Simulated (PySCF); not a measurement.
Lewis adducts of Al(CH3)3. Isolated molecules, 0 K electronic values unless said otherwise. One relaxed conformer stands for each flexible species; it need not be the lowest. Strings in code marks are SMILES.

Quantity: electronic binding energy of the ligand (relaxed singlet parts, no counterpoise or zero-point term), in eV.

Case: S(CH3)2: [Al(CH3)3(S(CH3)2)]. The other species in the difference include `[CH3][Al]([CH3])[CH3]` (neutral, multiplicity 1). Geometry of [Al(CH3)3(S(CH3)2)] (neutral, multiplicity 1, Å):

```xyz
22

Al    -0.0114    -0.2944    -0.1060
C     -0.2020    -1.4578     1.4917
H     -1.0697    -1.2127     2.1290
H      0.6925    -1.4866     2.1384
H     -0.3619    -2.4986     1.1551
C      1.7046    -0.3898    -1.0884
H      1.7413    -1.3107    -1.6978
H      2.5880    -0.4263    -0.4271
H      1.8451     0.4520    -1.7880
C     -1.6611     0.1281    -1.1160
H     -2.5280     0.3475    -0.4687
H     -1.9560    -0.7349    -1.7395
H     -1.5341     0.9803    -1.8054
C      1.6644     1.6361     2.1285
S      0.3225     1.9529     0.9662
C     -1.0883     2.0655     2.0839
H      1.4584     0.7343     2.7214
H      1.8102     2.5075     2.7816
H      2.5693     1.4756     1.5272
H     -1.1886     1.1448     2.6751
H     -1.9788     2.1904     1.4536
H     -0.9798     2.9403     2.7398
```

Q: What electronic binding energy of the ligand (relaxed singlet parts, no counterpoise or zero-point term) does B3LYP-D3(BJ)/def2-TZVP // PBE0-D3(BJ)/def2-SVP (PySCF) give?

A: 0.82 eV.
